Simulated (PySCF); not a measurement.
Compound: C4H7P.
Bonds: C1–C2, C2–C3, C3–C4 (double), C4–P5, C3–P5. Hydrogens: H6, H7, H8 on C1; H9, H10 on C2; H11 on C4; H12 on P5.

NICS = −σ at a ghost point: NICS(0) at the centroid of the ring atoms, NICS(1) 1 Å to either side along the normal of their mean plane, zz for the tensor component along that normal. Level: GIAO PBE0/pcSseg-1 (PySCF, non-relativistic, gas phase) on the GFN2-xTB geometry, one conformer.

Ring bond lengths (Å), with Mayer bond orders in brackets: C3–C4 1.306 (1.70), C4–P5 1.840 (0.93), P5–C3 1.846 (0.89).

Give the NICS values of each ring in ppm.

```
    ring                                                     type  NICS(0)  NICS(1), two faces  NICS(1)zz, two faces  rms pucker (Å)  centre to ring atoms, mean (Å)
C3–C4–P5  3-membered ring with P; formal bonds 1 double, 2 single    -26.6         -6.0 / -9.3         -12.7 / -19.0            0.00                            0.96
```

What do they say, and how far can they be read as aromaticity?

- C3–C4–P5: mean NICS(1)zz -15.9 ppm, shielded. A hydrogen on P5, outside the ring, lies 1.42 Å from a NICS(1) probe. The two faces differ by 6.3 ppm, so no symmetry operation interchanges them. NICS(0) lies 19 ppm below the mean NICS(1).

How equal are the bonds by HOMA? HOMA takes Krygowski's 1993 parameters.

- C3–C4–P5: HOMA -1.24; the largest term is that of P5–C3, α(R − Ropt)² = 2.62.

At the first NICS(1) probe listed for ring C3–C4–P5, 1 Å off the ring, how large is the induced field along the normal in 11.7 T applied along it?

NICSzz × B0 = -12.7 ppm × 11.7 T = -149 μT, against the applied field.

Shape of the structure used: `[CH3:1][CH2:2][C:3]1=[CH:4][PH:5]1`: C1–C2–C3–C4 -2°.

Cost: the PBE0/pcSseg-1 NMR shielding run behind this (12 atoms in its input) took 10 s of wall time on one thread (processor not recorded).
